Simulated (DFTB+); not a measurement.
**C4H7O− (SMILES C/C=C\C[O-]): a chain of runs**

We compute energy and forces (DFTB2), then energy and gradient, then energy and forces, then energy and forces of C4H7O−. The setting varied is the mixer. 

Program for the calculation: DFTB+ 25.1.

## Step 1: Starting point

The species is C4H7O− (12 atoms), meant as a singlet with charge -1. SMILES: `C/C=C\C[O-]`. Geometry: relaxed at GFN2-xTB. This is one conformer, not always the lowest.

Bond lengths: C1–C2 1.495 Å, C2–C3 1.325 Å, C3–C4 1.535 Å, C4–O5 1.302 Å, C1–H6 1.094 Å, C1–H7 1.097 Å, C1–H8 1.094 Å, C2–H9 1.096 Å, C3–H10 1.091 Å, C4–H11 1.159 Å, C4–H12 1.160 Å. Some angles: C1–C2–C3 123.0°, C2–C3–C4 128.0°, C3–C4–O5 120.9°, C1–C2–H9 116.7°, C3–C2–H9 120.4°, C2–C1–H6 111.2°, C2–C1–H7 105.6°, C2–C1–H8 111.3°, C2–C3–H10 119.0°, C4–C3–H10 113.0°.

## Step 2: Energy and gradient at DFTB2 (run 1)

The input, mol.gen:

```
12 C
C O H
   1  1     -1.263270      0.645900      0.765160
   2  1      0.168110      0.305820      1.030410
   3  1      0.959240     -0.244360      0.120480
   4  1      0.608520     -0.640670     -1.320870
   5  2     -0.585180     -0.435370     -1.798130
   6  3     -1.444360      1.717670      0.887930
   7  3     -1.451770      0.343970     -0.272470
   8  3     -1.931460      0.110980      1.446540
   9  3      0.550580      0.534840      2.032180
  10  3      1.995090     -0.465550      0.383920
  11  3      0.942190     -1.750440     -1.350320
  12  3      1.452320     -0.122780     -1.924840
```

The input, dftb_in.hsd:

```
Geometry = GenFormat {
  <<< "mol.gen"
}
Hamiltonian = DFTB {
  SCC = Yes
  SlaterKosterFiles = Type2FileNames {
    Prefix = "slakos/"
    Separator = ""
    Suffix = ".spl"
    LowerCaseTypeName = Yes
  }
  MaxAngularMomentum {
    C = "p"
    O = "p"
    H = "s"
  }
  Charge = -1
  MaxSCCIterations = 100
  Mixer = Broyden {}
}
Analysis {
  PrintForces = Yes
}
Options {
  WriteResultsTag = Yes
}
ParserOptions {
  ParserVersion = 14
}
```

Command:

```bash
$ dftb+ > output.log
```

Standard output:

```text
|  DFTB+ development version (commit: a23bfb2)

Reading input file 'dftb_in.hsd'
Parser version: 14

--------------------------------------------------------------------------------
Reading SK-files:
./slakos/cc.spl
./slakos/co.spl
./slakos/ch.spl
./slakos/oo.spl
./slakos/oh.spl
./slakos/hh.spl
Done.

Processed input in HSD format written to 'dftb_pin.hsd'

Starting initialization...
--------------------------------------------------------------------------------
WARNING!
-> Dipole printed for a charged system : origin dependent quantity
OpenMP threads:              1
Chosen random seed:          10038407
Current stacksize:           unlimited
Mode:                        Static calculation
Self consistent charges:     Yes
SCC-tolerance:                 0.100000E-04
Max. scc iterations:                    100
Shell resolved Hubbard:      No
Spin polarisation:           No
Nr. of up electrons:            15.000000
Nr. of down electrons:          15.000000
Periodic boundaries:         No
Electronic solver:           Relatively robust
Mixer:                       Broyden mixer
Mixing parameter:                  0.200000
Nr. of chrg. vec. in memory:            100
Max. SCC-cycles:                        100
Electronic temperature:              0.100000E-07 H      0.272114E-06 eV
Initial charges:             Set automatically (system chrg:  -0.100E+01)
Included shells:             C:  s, p
                             O:  s, p
                             H:  s
Extra options:
                             Mulliken analysis
                             Force calculation
Force type                   original

--------------------------------------------------------------------------------

***  Geometry step: 0

 iSCC Total electronic   Diff electronic      SCC error
    1   -0.12973315E+02    0.00000000E+00    0.88672344E+00
    2   -0.12993834E+02   -0.12973315E+02    0.62418990E+00
    3   -0.13012147E+02   -0.20519567E-01    0.73878007E-01
    4   -0.13011703E+02   -0.18312632E-01    0.15673034E+00
    5   -0.13013407E+02    0.44430202E-03    0.11207623E-01
    6   -0.13013387E+02   -0.17040490E-02    0.17459019E-01
    7   -0.13013410E+02    0.20047744E-04    0.24605729E-02
    8   -0.13013410E+02   -0.23147328E-04    0.89845111E-03
    9   -0.13013410E+02   -0.42657840E-06    0.24997350E-03
   10   -0.13013410E+02   -0.59812393E-07    0.14746044E-03
   11   -0.13013410E+02   -0.51487810E-08    0.36716791E-04
   12   -0.13013410E+02   -0.15889761E-08    0.45125712E-05

Total Energy:                      -12.7619535648 H         -347.2704 eV
Extrapolated to 0K:                -12.7619535648 H         -347.2704 eV
Total Mermin free energy:          -12.7619535648 H         -347.2704 eV
Force related energy:              -12.7619535648 H         -347.2704 eV

--------------------------------------------------------------------------------
--------------------------------------------------------------------------------
SCC                                    +       0.01 ( 81.5%)       0.01 ( 87.5%)
--------------------------------------------------------------------------------
Missing                                +       0.00 ( 18.5%)       0.00 ( 12.5%)
Total                                  =       0.01 (100.0%)       0.02 (100.0%)
--------------------------------------------------------------------------------
```

detailed.out:

```text
Fermi distribution function

Calculation with static geometry

********************************************************************************
 iSCC Total electronic   Diff electronic      SCC error
   12   -0.13013410E+02   -0.15889761E-08    0.45125712E-05
********************************************************************************

 Total charge:    -1.00000000

 Atomic gross charges (e)
 Atom           Charge
    1      -0.19035042
    2      -0.11630642
    3      -0.14348471
    4       0.30063480
    5      -0.79166868
    6       0.01348297
    7       0.13738308
    8       0.01320999
    9      -0.00016825
   10       0.00527091
   11      -0.11345847
   12      -0.11454481

Nr. of electrons (up):     30.00000000
Atom populations (up)
 Atom       Population
    1       4.19035042
    2       4.11630642
    3       4.14348471
    4       3.69936520
    5       6.79166868
    6       0.98651703
    7       0.86261692
    8       0.98679001
    9       1.00016825
   10       0.99472909
   11       1.11345847
   12       1.11454481

l-shell populations (up)
 Atom Sh.   l       Population
    1   1   0       1.24649698
    1   2   1       2.94385344
    2   1   0       1.20354762
    2   2   1       2.91275880
    3   1   0       1.24598020
    3   2   1       2.89750451
    4   1   0       1.12995485
    4   2   1       2.56941034
    5   1   0       1.77652228
    5   2   1       5.01514640
    6   1   0       0.98651703
    7   1   0       0.86261692
    8   1   0       0.98679001
    9   1   0       1.00016825
   10   1   0       0.99472909
   11   1   0       1.11345847
   12   1   0       1.11454481

Orbital populations (up)
 Atom Sh.   l   m       Population  Label
    1   1   0   0       1.24649698  s
    1   2   1  -1       0.93617748  p_y
    1   2   1   0       1.04734900  p_z
    1   2   1   1       0.96032695  p_x
    2   1   0   0       1.20354762  s
    2   2   1  -1       1.06406625  p_y
    2   2   1   0       0.92406081  p_z
    2   2   1   1       0.92463174  p_x
    3   1   0   0       1.24598020  s
    3   2   1  -1       0.97064272  p_y
    3   2   1   0       1.00671913  p_z
    3   2   1   1       0.92014265  p_x
    4   1   0   0       1.12995485  s
    4   2   1  -1       0.87144755  p_y
    4   2   1   0       0.84756888  p_z
    4   2   1   1       0.85039391  p_x
    5   1   0   0       1.77652228  s
    5   2   1  -1       1.84895333  p_y
    5   2   1   0       1.77418413  p_z
    5   2   1   1       1.39200894  p_x
    6   1   0   0       0.98651703  s
    7   1   0   0       0.86261692  s
    8   1   0   0       0.98679001  s
    9   1   0   0       1.00016825  s
   10   1   0   0       0.99472909  s
   11   1   0   0       1.11345847  s
   12   1   0   0       1.11454481  s

Fermi level:                         0.1492159430 H            4.0604 eV
Band energy:                        -4.9799163304 H         -135.5104 eV
TS:                                  0.0000000000 H            0.0000 eV
Band free energy (E-TS):            -4.9799163304 H         -135.5104 eV
Extrapolated E(0K):                 -4.9799163304 H         -135.5104 eV
Input / Output electrons (q):     30.0000000000     30.0000000000

Energy H0:                         -13.2026664940 H         -359.2628 eV
Energy SCC:                          0.1892561510 H            5.1499 eV
Total Electronic energy:           -13.0134103430 H         -354.1129 eV
Repulsive energy:                    0.2514567782 H            6.8425 eV
Total energy:                      -12.7619535648 H         -347.2704 eV
Extrapolated to 0:                 -12.7619535648 H         -347.2704 eV
Total Mermin free energy:          -12.7619535648 H         -347.2704 eV
Force related energy:              -12.7619535648 H         -347.2704 eV

Non-constrained calculation

SCC converged

Total Forces
    1      0.013448953068     -0.003096215405      0.002513218903
    2     -0.017994641920      0.008365672457      0.008822960070
    3      0.005344009094     -0.005534384273     -0.011627449872
    4     -0.017484402597      0.005428721086     -0.000656420193
    5     -0.024435070139      0.007772827650      0.000675508133
    6     -0.002680215472      0.007460978096      0.001727234828
    7     -0.001857331862     -0.004600897909     -0.014845740222
    8     -0.005557396917     -0.002553285930      0.005098832807
    9      0.004279206233      0.002640425788      0.011381217351
   10      0.011090423664     -0.000934639887      0.007074264386
   11      0.013561683164     -0.021626364472     -0.000136381883
   12      0.022284783685      0.006677162799     -0.010027244308

Maximal derivative component:        0.244351E-01 au

Warning: dipole moment is not defined absolutely!
Dipole moment:    0.41992941    0.58696785    2.10262281 au
Dipole moment:    1.06735419    1.49192357    5.34433453 Debye
```

Run time: 0.08 s. Hardware: 1 thread of Intel Xeon at 2.70GHz, shared host.

(Continued in part 2 of 2.)
